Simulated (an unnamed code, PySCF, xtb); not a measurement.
Homolysis of single bonds, series Ga CH3-SiH3. Isolated molecules, 0 K electronic values unless said otherwise. Strings in code marks are SMILES.

Quantity: homolytic bond dissociation enthalpy at 298 K (no spin–orbit term), in kJ/mol. Thermal and zero-point terms are GFN2-xTB rigid-rotor harmonic values (xtb).

Level 1: frozen-core MP2/cc-pVTZ // r2SCAN-D4/def2-TZVP (unnamed code)
Level 2: PBE/6-31G* // r2SCAN-D4/def2-TZVP (PySCF)
Level 3: HF/3-21G // r2SCAN-D4/def2-TZVP (PySCF)
Level 4: HF/cc-pVTZ // r2SCAN-D4/def2-TZVP (unnamed code)

| species | level 2 | level 3 | level 4 |
|---|---|---|---|
| C–Ga bond of `[CH3][Ga]([CH3])[CH3]`, giving `[CH3]` and `[CH3][Ga][CH3]` | 308.2 | 256.5 | 204.2 |

Problem. What does level 1 give for each?

Solution. 
- C–Ga bond of `[CH3][Ga]([CH3])[CH3]`, giving `[CH3]` and `[CH3][Ga][CH3]`: 341.2
